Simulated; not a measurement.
System: C₃H₁₁ClOSi₂, charge 0, multiplicity 1. SMILES: C[Si](C)(C)O[SiH2]Cl
Coordinates optimised at B3LYP-D3(BJ)/def2-TZVP:
```
Si
O 1 1.6661
Si 2 1.6137 1 144.40
H 3 1.4724 2 109.79 1 146.64
H 3 1.4745 4 111.78 2 -123.75
C 1 1.8654 2 106.42 3 162.33
H 6 1.0920 1 110.97 2 59.41
H 6 1.0920 7 107.94 1 121.94
H 6 1.0927 7 107.89 8 116.36
C 1 1.8663 2 108.17 3 -77.88
H 10 1.0918 1 110.76 2 60.81
H 10 1.0922 11 107.96 1 121.77
H 10 1.0927 11 108.01 12 116.40
C 1 1.8686 2 108.45 3 42.46
H 14 1.0922 1 110.93 2 -61.33
H 14 1.0924 15 108.02 1 -122.11
H 14 1.0927 15 107.79 16 -116.17
Cl 3 2.0752 4 107.27 5 -116.34
```
Charge 0, spin multiplicity 1.


Quantity: enthalpy of formation at 298 K (from the atomisation energy, B3LYP-D3(BJ)/def2-TZVP harmonic zero-point and thermal terms from the program, and the atoms' enthalpies of formation in the G2/97 table, which holds older values for B and Si; no spin-orbit terms, and no core term in the frozen-core levels), in kJ/mol. Valence correlation only, unless marked. Open shells are spin-unrestricted. No spin-orbit coupling. No relativistic terms. The coupled-cluster limit lacks core correlation, which all-electron functionals hold. CBS marks a two-point X^-3 extrapolation of the correlation energy; Hartree-Fock from the larger set. [CCSD(T)-MP2]/basis is that difference in the basis named.

```tsv
level	program	enthalpy of formation at 298 K (kJ/mol)
HF/6-31G	unnamed code	1445.8
BLYP-D3(BJ)/def2-TZVPD	unnamed code + dftd3	-673.9
revPBE-D3(BJ)/def2-TZVPD	unnamed code + dftd3	-627.8
HSE06-D4/def2-TZVPD	unnamed code + dftd4	-731.6
CAM-B3LYP/def2-TZVPD	unnamed code	-720.6
RI-MP2/cc-pV(Q+d)Z	unnamed code	-773.9
RI-MP2/CBS(aug-cc-pV(T+d)Z,aug-cc-pV(Q+d)Z)+[CCSD(T)-MP2]/aug-cc-pV(T+d)Z	unnamed code	-769.8
```
